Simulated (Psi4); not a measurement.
**BLYP/aug-cc-pVDZ run of singlet CH3OSi+**

Wanted: energy and gradient of singlet CH3OSi+. The job is set up through a Python script.

The results are computed with Psi4 1.11.

1 further run of the same task is left out (set aside as unsound or not needed).

### Step 1. The system as given

CH3OSi+ has 6 atoms, charge +1, and is taken as a singlet. As SMILES of the parent species, `O=C[SiH2]`. Geometry: relaxed at GFN2-xTB. This is one conformer, not always the lowest. That shape belongs to the parent species and isn't relaxed for this state.

Bond lengths: O1–C2 1.230 Å, C2–Si3 1.846 Å, C2–H4 1.110 Å, Si3–H5 1.452 Å, Si3–H6 1.448 Å. Angles: O1–C2–Si3 124.1°, O1–C2–H4 119.3°, Si3–C2–H4 116.7°, C2–Si3–H5 118.9°, C2–Si3–H6 122.6°, H5–Si3–H6 118.6°.

### Step 2. Energy and gradient at BLYP/aug-cc-pVDZ

calc.py reads:

```python
import psi4

psi4.set_memory(1600000000)
psi4.set_num_threads(1)
psi4.set_output_file('run.log', False)

geom = psi4.geometry("""
1 1
O
C 1 1.22987
Si 2 1.846065 1 124.06302
H 2 1.109664 1 119.28339 3 -179.94936
H 3 1.452069 2 118.85101 4 -0.02165
H 3 1.448008 5 118.5852 2 -179.86538
symmetry c1
no_reorient
no_com
""")

psi4.set_options({
    'basis': 'aug-cc-pVDZ',
    'reference': 'rks',
    'puream': True,
    'e_convergence': 1e-09,
    'd_convergence': 1e-08,
    'scf_type': 'pk',
    'dft_radial_points': 99,
    'dft_spherical_points': 590,
})

E, wfn = psi4.gradient("blyp", return_wfn=True)
psi4.oeprop(wfn, "DIPOLE", "MAYER_INDICES", "LOWDIN_CHARGES", title="BLYP")
print('gradient / Eh bohr^-1')
print(E.np.round(6))
print(f'energy = {wfn.energy():.10f} Eh')
for k, v in sorted(psi4.core.scalar_variables().items()):
    print(f'{k:45s} {v:18.10f}')
```

Command:

```console
$ python calc.py
```

run.log:

```text
[...]
  Running in c1 symmetry.
[...]
  Nuclear repulsion =   89.590703919207044
[...]
  Multiplicity = 1
[...]
  Nalpha       = 15
  Nbeta        = 15
[...]
    Number of basis functions: 100
[...]
   @RKS iter   1:  -404.05679316840173   -7.19369e-03   5.65634e-03 ADIIS/DIIS
[...]
   @RKS iter  12:  -404.22437383186929   -8.41283e-12   4.44222e-09 DIIS
[...]
    Orbital Energies [Eh]
    ---------------------
    Doubly Occupied:
       1A    -65.828503     2A    -19.062279     3A    -10.249767
       4A     -5.391881     5A     -3.819535     6A     -3.807190
       7A     -3.806705     8A     -1.195118     9A     -0.826041
      10A     -0.722829    11A     -0.642340    12A     -0.612623
      13A     -0.590831    14A     -0.585667    15A     -0.444010
[...]
  @RKS Final Energy:  -404.22437383186929
   => Energetics <=
    Nuclear Repulsion Energy =             89.5907039192070442
    One-Electron Energy =                -726.9350184843349325
    Two-Electron Energy =                 268.7723479831852273
    DFT Exchange-Correlation Energy =     -35.6524072499266467
    Empirical Dispersion Energy =           0.0000000000000000
    VV10 Nonlocal Energy =                  0.0000000000000000
    Total Energy =                       -404.2243738318692863
[...]
  -Total Gradient:
     Atom            X                  Y                   Z
    ------   -----------------  -----------------  -----------------
       1        0.000005866143     0.011581282419    -0.007910015599
       2       -0.000014325464    -0.039832977696     0.030508156630
       3       -0.000009441538     0.020528862072    -0.008484727633
       4        0.000000801144    -0.005938145509    -0.006003464901
       5        0.000001817346    -0.001941889110    -0.016605133870
       6        0.000015311573     0.015593146754     0.008490466561
[...]
 Multipole Moments:
 ------------------------------------------------------------------------------------
     Multipole            Electronic (a.u.)      Nuclear  (a.u.)        Total (a.u.)
 ------------------------------------------------------------------------------------
 L = 1.  Multiply by 2.5417464519 to convert [e a0] to [Debye]
 Dipole X            :          0.0036202           -0.0034384            0.0001818
 Dipole Y            :          0.0199653           -0.8973604           -0.8773952
 Dipole Z            :         -0.8497233            2.6669150            1.8171917
 Magnitude           :                                                    2.0179217
[...]
```

Standard output:

```text
gradient / Eh bohr^-1
[[ 6.0000e-06  1.1581e-02 -7.9100e-03]
 [-1.4000e-05 -3.9833e-02  3.0508e-02]
 [-9.0000e-06  2.0529e-02 -8.4850e-03]
 [ 1.0000e-06 -5.9380e-03 -6.0030e-03]
 [ 2.0000e-06 -1.9420e-03 -1.6605e-02]
 [ 1.5000e-05  1.5593e-02  8.4900e-03]]
energy = -404.2243738319 Eh
CURRENT ENERGY                                   -404.2243738319
CURRENT REFERENCE ENERGY                         -404.2243738319
DD SOLVATION ENERGY                                 0.0000000000
DFT FUNCTIONAL TOTAL ENERGY                      -404.2243738319
DFT TOTAL ENERGY                                 -404.2243738319
DFT VV10 ENERGY                                     0.0000000000
DFT XC ENERGY                                     -35.6524072499
GRID ELECTRONS ALPHA                               15.0000000339
GRID ELECTRONS BETA                                15.0000000339
GRID ELECTRONS TOTAL                               30.0000000678
NUCLEAR REPULSION ENERGY                           89.5907039192
ONE-ELECTRON ENERGY                              -726.9350184843
PCM POLARIZATION ENERGY                             0.0000000000
PE ENERGY                                           0.0000000000
SCF ITERATION ENERGY                             -404.2243738319
SCF ITERATIONS                                     12.0000000000
SCF TOTAL ENERGY                                 -404.2243738319
TWO-ELECTRON ENERGY                               268.7723479832
XC GRID RADIAL POINTS                              99.0000000000
XC GRID SPHERICAL POINTS                          590.0000000000
XC GRID TOTAL POINTS                           339005.0000000000
```

Wall time 21 s (1 thread of Intel Xeon 6975P-C (Granite Rapids), shared host); peak memory 0.8 GiB.

### Step 3. What came out

At BLYP/aug-cc-pVDZ:

| quantity | value |
| --- | --- |
| total energy | -404.22437 Eh |
| HOMO energy | -12.08 eV |
| LUMO energy | -11.48 eV |
| HOMO–LUMO gap | 0.60 eV |
| largest force on an atom | 2.580 eV/Å |
